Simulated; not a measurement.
# C3H6O3, SMILES C1OCOCO1: a single point in a Gaussian basis

With the program's Python interface.

Run as a notebook:

**Cell 1**
```python
from pathlib import Path

import dft as az
import numpy as np
import pandas as pd
```

**Cell 2**
```python
geometry = (
    az.Crystal.molecule()
    .atom('C', (-0.884, -0.6453, 0.7873))
    .atom('O', (0.2689, -0.2574, 1.4391))
    .atom('C', (1.1397, 0.3633, 0.5185))
    .atom('O', (1.1016, -0.1369, -0.784))
    .atom('C', (-0.2523, 0.2052, -1.2915))
    .atom('O', (-1.2437, 0.3288, -0.2615))
    .atom('H', (-0.8394, -1.6227, 0.3919))
    .atom('H', (-1.7029, -0.5622, 1.5049))
    .atom('H', (2.1948, 0.1721, 0.9166))
    .atom('H', (1.0362, 1.4516, 0.5716))
    .atom('H', (-0.5757, -0.5366, -1.9878))
    .atom('H', (-0.1662, 1.1847, -1.771))
)
```

**Cell 3**
```python
setup = (
    geometry.calculation()
    .basis(gaussian='6-31G*')
    .functional('r2scan', dispersion='d3bj')
    .forces()
    .orbitals()
)
print(setup.to_yaml())
outcome = setup.run(threads=1, runs_dir='out')
report = outcome.report
```
Output:
```text
crystal:
  periodic: [false, false, false]
  atoms:
    - { symbol: C, position_ang: [-0.884, -0.6453, 0.7873] }
    - { symbol: O, position_ang: [0.2689, -0.2574, 1.4391] }
    - { symbol: C, position_ang: [1.1397, 0.3633, 0.5185] }
    - { symbol: O, position_ang: [1.1016, -0.1369, -0.784] }
    - { symbol: C, position_ang: [-0.2523, 0.2052, -1.2915] }
    - { symbol: O, position_ang: [-1.2437, 0.3288, -0.2615] }
    - { symbol: H, position_ang: [-0.8394, -1.6227, 0.3919] }
    - { symbol: H, position_ang: [-1.7029, -0.5622, 1.5049] }
    - { symbol: H, position_ang: [2.1948, 0.1721, 0.9166] }
    - { symbol: H, position_ang: [1.0362, 1.4516, 0.5716] }
    - { symbol: H, position_ang: [-0.5757, -0.5366, -1.9878] }
    - { symbol: H, position_ang: [-0.1662, 1.1847, -1.771] }
basis:
  gaussian:
    orbitals: "6-31G*"
hamiltonian:
  xc: r2scan
  dispersion: d3bj
output:
  orbitals: {}
  forces: true

DeckWarning: the engine holds no damping parameters fitted to this dispersion correction and functional, so the run takes those fitted to r2scan beside the three-body term, which d3bj leaves out (hamiltonian.dispersion, under Limitations)
```

**Cell 4**
```python
type(outcome).__name__, type(report).__name__
```
Output:
```text
('RunOutcome', 'dict')
```

**Cell 5**
```python
report['reference_energy_ev']
```
Output:
```text
-9343.30499852621
```

**Cell 6**
```python
{key: value for key, value in report.items() if isinstance(value, (int, float)) and 'ev' in key}
```
Output:
```text
{'free_energy_ev': -9343.366810667261, 'reference_energy_ev': -9343.30499852621}
```

**Cell 7**
```python
print('reference energy %16.6f eV' % report['reference_energy_ev'])
print('total energy     %16.6f eV' % report['free_energy_ev'])
print('occupied orbitals outside the frozen core (up, down):', report['n_occupied'], ' frozen:', report['n_frozen'], ' virtual:', report['n_virtual'])
```
Output:
```text
reference energy     -9343.304999 eV
total energy         -9343.366811 eV
occupied orbitals outside the frozen core (up, down): [24, 24]  frozen: 0  virtual: [78, 78]
```

**Cell 8**
```python
field = report['mean_field']
print('<S^2> =', round(abs(field['state']['spin_squared']), 4), ' all-electron relativity setting:', field['relativity'])
print('passes:', field['passes'])
if 'symmetry' in field:
    print('occupied orbitals by irrep:', field['symmetry']['occupied'])
```
Output:
```text
<S^2> = 0.0  all-electron relativity setting: none
passes: {'evaluations': 16, 'products': 12}
occupied orbitals by irrep: [{'A': 24}, {'A': 24}]
```

**Cell 9**
```python
symbols = [site.symbol for site in geometry.cartesian_sites]
print('forces (eV/A)')
for symbol, f in zip(symbols, report['forces_ev_ang']):
    print(f'  {symbol:2s} {f[0]:9.4f} {f[1]:9.4f} {f[2]:9.4f}')
```
Output:
```text
forces (eV/A)
  C    -1.7894    2.3932    0.1500
  O     0.3482   -0.0748   -0.1988
  C     3.2156    0.0154    1.2280
  O    -2.2508   -0.0133   -0.0011
  C     0.5102    0.9400    0.8609
  O     1.5324   -1.0727    0.4069
  H     0.2965   -1.4576   -0.8644
  H    -0.0862   -0.1861    0.0407
  H    -1.1890   -0.0092   -0.5702
  H    -0.5943    0.2915   -0.3182
  H     0.1989   -0.9568   -0.6844
  H    -0.1920    0.1303   -0.0495
```

**Cell 10**
```python
charges = report['charge_distribution']
table = pd.DataFrame({'atom': symbols, 'mulliken': charges['mulliken_charges_e'], 'lowdin': charges['lowdin_charges_e']})
print(table.round(3).to_string())
print('dipole (e A):', np.round(charges['dipole_moment_e_ang'], 4) + 0.0)
```
Output:
```text
   atom  mulliken  lowdin
0     C     0.137  -0.067
1     O    -0.461  -0.118
2     C     0.136  -0.094
3     O    -0.482  -0.136
4     C     0.135  -0.049
5     O    -0.503  -0.155
6     H     0.170   0.099
7     H     0.182   0.113
8     H     0.168   0.105
9     H     0.157   0.092
10    H     0.182   0.104
11    H     0.178   0.106
dipole (e A): [-0.0696 -0.0231 -0.1455]
```

**Cell 11**
```python
lines = Path(report['orbitals_path']).read_text().splitlines()
field_of = lambda key: [line.split('=')[1].strip() for line in lines if line.startswith(key)]
orbitals = [(27.211386 * float(e), s, float(n)) for e, s, n in zip(field_of('Ene='), field_of('Spin='), field_of('Occup='))]
homo = max(e for e, _, n in orbitals if n > 0.5)
lumo = min(e for e, _, n in orbitals if n < 0.5)
for e, spin, n in sorted(orbitals):
    if homo - 15 < e < lumo + 5:
        print(f'{spin:6s} {e:10.3f} eV  occupation {n:.0f}')
```
Output:
```text
Alpha     -18.767 eV  occupation 2
Alpha     -18.383 eV  occupation 2
Alpha     -15.026 eV  occupation 2
Alpha     -13.796 eV  occupation 2
Alpha     -13.655 eV  occupation 2
Alpha     -13.156 eV  occupation 2
Alpha     -11.658 eV  occupation 2
Alpha     -11.290 eV  occupation 2
Alpha     -10.465 eV  occupation 2
Alpha      -9.756 eV  occupation 2
Alpha      -9.182 eV  occupation 2
Alpha      -8.877 eV  occupation 2
Alpha      -7.168 eV  occupation 2
Alpha      -6.547 eV  occupation 2
Alpha      -6.177 eV  occupation 2
Alpha       2.065 eV  occupation 0
Alpha       2.248 eV  occupation 0
Alpha       3.100 eV  occupation 0
Alpha       3.467 eV  occupation 0
Alpha       3.854 eV  occupation 0
Alpha       3.905 eV  occupation 0
Alpha       4.009 eV  occupation 0
Alpha       4.373 eV  occupation 0
Alpha       4.689 eV  occupation 0
Alpha       5.083 eV  occupation 0
Alpha       6.188 eV  occupation 0
Alpha       6.596 eV  occupation 0
```

What to keep in mind:
- Total energies depend on the basis set; only differences at equal settings carry meaning.
- Warnings are shown shortened and without file and line.
- The geometry is a force-field or estimated start, not a minimum of this method, and the basis set is short of its limit.
- The Löwdin charges here are taken after orthogonalising the functions within each atom; they differ from plain Löwdin charges, and their signs can be unphysical.
- Alpha marks a spatial orbital of a restricted run, filled by both spins.
- Total less reference energy is the dispersion correction.
- Levels such as HOMO and LUMO are orbital energies: with these approximate functionals they aren't the ionisation energy and electron affinity, and their gap isn't the fundamental gap.
- A dispersion term here runs with damping parameters fitted for another variant or functional.
- Timing: 6.9 s on 1 thread of Arm Neoverse V2 (shared host), peak memory 0.27 GiB.
